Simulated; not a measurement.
The input, for the program:

```yaml
crystal:
  periodic: [false, false, false]
  atoms:
    - {symbol: Ge, position_ang: [0.300000, 0.325086, -1.226603]}
    - {symbol: Ge, position_ang: [0.000000, 0.325086, -1.226603]}
    - {symbol: Si, position_ang: [0.000000, -1.681598, 0.000000]}
basis:
  gaussian: {orbitals: STO-3G}
magnetization: {spin_polarized: false, initial_magnetization: 2}
correlation: {active_space: {window: {electrons: 8, orbitals: 6}}}
output: {forces: true}
```

```sh
$ dft run in.yaml --threads 1 --pin off --events-out ev --progress --plain --max-ram 2393MiB
```

Task: One thing in this input was set wrong on purpose, beside settings that are merely unusual. What is the gravest fault, and what does the program do?

Result: Atoms on top of each other. How the run ends: converged.
```
479 factors; integrals over basis functions are off by at most 4.3e-5 eV
mean field evaluation 1: about -110639.1400 eV, gradient 5.1e2 eV
mean field evaluation 2: about -110640.1446 eV, gradient 5.1e2 eV
mean field evaluation 4: about -110946.1805 eV, gradient 1.1e2 eV
mean field evaluation 8: about -111049.6027 eV, gradient 4.4e0 eV
mean field evaluation 16: about -111049.7576 eV, gradient 1.5e-5 eV
mean field evaluation 32: about -111048.3984 eV, gradient 6.7e-2 eV
mean field evaluation 64: about -111049.6489 eV, gradient 9.3e-1 eV
mean field evaluation 96: about -111026.9599 eV, gradient 2.0e1 eV
mean field evaluation 128: about -111049.7317 eV, gradient 1.4e0 eV
a density is far from that of the atoms, so the factors are made again for it
559 factors; integrals over basis functions are off by at most 1.8e-5 eV
mean field evaluation 160: about -111049.7558 eV, gradient 1.0e-1 eV
mean field evaluation 192: about -111049.7621 eV, gradient 1.6e-1 eV
mean field evaluation 224: about -111048.3683 eV, gradient 1.9e0 eV
mean field evaluation 256: about -111026.5584 eV, gradient 2.4e1 eV
mean field evaluation 288: about -111049.7610 eV, gradient 2.0e-1 eV
mean field -111049.76190013 eV, -4081.0034775977 hartree, gradient 2.6e-6 eV, S^2 2.000000; 12 other end points of the search recorded, 0 dependent functions left out
reference -111049.76190013 eV, -4081.0034775977 hartree; 40, 38 occupied and 5, 7 virtual orbitals, 559 factors
state -111050.36846998 eV, -4081.0257686283 hartree
the calculation of the forces begins
Total energy: -111050.36846998 eV, -4081.0257686283 hartree
Atom 0 at     0.300000     0.325086    -1.226603 Å, force 70212.019486     6.163178    -3.767296 eV/Å
Atom 1 at     0.000000     0.325086    -1.226603 Å, force -70211.098088    -2.157026     1.318501 eV/Å
Atom 2 at     0.000000    -1.681598     0.000000 Å, force    -0.921397    -4.006152     2.448795 eV/Å
Dipole moment:     0.032644     0.135189    -0.082635 e Å
```

A run of the calculation behind this (3 atoms in its input) took 15 s of wall time on one thread of Arm Neoverse V1. The host was shared, and the program was a development build.
